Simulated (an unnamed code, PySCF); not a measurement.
Wanted: the gas-phase enthalpy of formation of C1CSC1 at 298 K. Reaction (SMILES): C1CSC1 + 3 C (CH4) + S (H2S) → 2 CC (C2H6) [ethane] + 2 CS (CH4S) [methanethiol]; bond separation energy.

Structures are relaxed separately at B3LYP-D3(BJ)/def2-TZVP in the unnamed code, one conformer each, not searched for the lowest. Valence correlation only, unless marked. Open shells are spin-unrestricted. No spin-orbit coupling. No relativistic terms. CBS(X,Y): correlation extrapolated as X^-3; Hartree-Fock from the larger set. The bracket is a focal-point correction in the basis named. Thermal terms are rigid-rotor harmonic-oscillator values from B3LYP-D3(BJ) frequencies (PySCF) at 298.15 K and 1 atm. 1 Eh = 627.5095 kcal/mol. PBE is always shown; the other two functionals were drawn at random. The atomisation route leaves out scalar relativity and anharmonic zero-point terms, the atoms' spin-orbit terms, and in the frozen-core level the core correlation. Atomic data: G2/97 table in ASE.

Tabulated enthalpies of formation of the partners: C (CH4) -17.8 kcal/mol, ATcT 1.112; CC (C2H6) -20.0 kcal/mol, ATcT 1.112; CS (CH4S) -5.5 kcal/mol, G2/97 table; S (H2S) -4.9 kcal/mol, G2/97 table. G2/97 and CRC values are older and not checked against later work.

```
level                                                                   computed ΔH of the reaction (kcal/mol)  ΔHf by atomisation and measured atoms (kcal/mol)
----------------------------------------------------------------------  --------------------------------------  ------------------------------------------------
PBE/def2-TZVPD (unnamed code)                                                                                   -8.3                                              -2.4
r2SCAN-D4/def2-TZVPD (unnamed code + dftd4)                                                                     -9.2                                              13.3
PBE0-D4/def2-TZVPD (unnamed code + dftd4)                                                                       -9.5                                               5.9
RI-MP2/CBS(cc-pV(T+d)Z,cc-pV(Q+d)Z)+[CCSD(T)-MP2]/cc-pV(T+d)Z (unnamed code)                                    -7.9                                              15.0
```

Question: Derive ΔHf from the reaction at each level, and compare how far the levels part by the two routes.

Answer: 
The partners sum to 7.3 kcal/mol (products minus other reactants), so ΔHf = (7.3 - ΔH):
- PBE/def2-TZVPD: 15.6; errors +1.1 by the reaction, -16.9 by atomisation
- r2SCAN-D4/def2-TZVPD: 16.5; errors +2.0 by the reaction, -1.2 by atomisation
- PBE0-D4/def2-TZVPD: 16.8; errors +2.3 by the reaction, -8.6 by atomisation
- RI-MP2/CBS(cc-pV(T+d)Z,cc-pV(Q+d)Z)+[CCSD(T)-MP2]/cc-pV(T+d)Z: 15.2; errors +0.7 by the reaction, +0.5 by atomisation
All levels span 1.6 kcal/mol by the reaction and 17.4 by atomisation; without PBE they span 1.6 and 9.1. The errors are against the measured 14.5 kcal/mol (CRC Handbook).
